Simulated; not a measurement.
**Relaxing B3Te**

Theory: DFT PBE, scalar-relativistic, plane waves, PAW. Cutoff 420 eV, Γ-centred k mesh, Gaussian smearing, no spin polarisation in the final step.

The start puts B3Te on the anti-ReO3 structure type (Pm-3m, No. 221), with Te in place of Re, B in place of O, at a guessed volume.

```
B Te
1.0
     4.04307    0.00000    0.00000
     0.00000    4.04307    0.00000
     0.00000    0.00000    4.04307
B Te
3 1
Direct
  0.50000 0.00000 0.00000
  0.00000 0.50000 0.00000
  0.00000 0.00000 0.50000
  0.00000 0.00000 0.00000
```

Cell and atoms relax at zero pressure; the relaxation can't lower the symmetry of the start. After a coarse first stage the cell is made exact in the group found at 0.06 Å.

Energies over the elements count from the elements' standard structures at the same level, with no empirical corrections.

**Question.** What does it relax into?

**Answer.** It keeps Pm-3m (No. 221). The result has the ReO3 structure. Conventional cell: a = 4.552 Å. B has 2 Te at 2.28 Å; Te is coordinated by 6 B at 2.28 Å.

Space group Pm-3m (No. 221). a = 4.552 Å, b = 4.552 Å, c = 4.552 Å, α = 90.00°, β = 90.00°, γ = 90.00°
| atom | site | symmetry | x | y | z |
| --- | --- | --- | --- | --- | --- |
| B | 3d | 4/mm.m | 0.5000 | 0.0000 | 0.0000 |
| Te | 1a | m-3m | 0.0000 | 0.0000 | 0.0000 |

**Question.** What are its volume, energy, density and gap?

**Answer.** The volume per atom is 23.58 Å³ and the density is 2.82 g/cm³. The energy over the elements is 2.99 eV/atom. The gap on the 10×10×10 mesh is 0 eV (a metal).

The final run used a 10×10×10 mesh on its 4-atom cell and 0.10 eV smearing. The k mesh leaves about 4 meV/atom of noise in metals. Spin–orbit coupling is left out. A structure relaxed within its symmetry needn't be a true minimum. The steps took of the order of 30 core-seconds in all.

Cost: 3 runs of about 0.55 core-minutes in all, on Arm Neoverse V1 (shared hosts).